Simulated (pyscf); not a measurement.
`[O]=[Mo](=[O])([OH])[OH]` + `[H][H]` → `[O]=[MoH]([OH])([OH])[OH]` (addition across a multiple bond or ene-type step; singlet surface; H–H broken, H–O, H–Mo formed). Single points on ωB97X-D3(BJ)/def2-SVP structures (PySCF, gas phase). Energies in kcal/mol from the separated reactants.

| level | barrier | reaction energy |
|---|---|---|
| ωB97X-D3(BJ)/def2-TZVP | 41.5 | +11.2 |
| r²SCAN/def2-TZVP | 38.2 | +11.7 |
| B3LYP-D3(BJ)/def2-TZVP | ? | ? |
| PBE0-D3(BJ)/def2-TZVP | 37.8 | +9.6 |
| M06-2X/def2-TZVP | ? | +11.2 |
| ωB97M-D3(BJ)/def2-TZVP | 41.2 | +10.5 |

Problem. Some entries are withheld; supply them.

Solution. 
- B3LYP-D3(BJ)/def2-TZVP, barrier: 41.4
- B3LYP-D3(BJ)/def2-TZVP, reaction energy: +11.9
- M06-2X/def2-TZVP, barrier: 42.6

The functionals in the table span 4.9 kcal/mol in this barrier, from PBE0-D3(BJ) to M06-2X. On the product side the descent ends in a point that may be a rotor saddle (no frequency run), 4.6 kcal/mol over the lowest minimum found and 25.7 kcal/mol under the saddle at ωB97X-D3(BJ)/def2-TZVP. At the saddle there is also a short H–Mo contact that neither side keeps. One saddle was located; it need not be the lowest between these sides. Elements past Kr carry the def2 core potentials, without spin-orbit coupling.
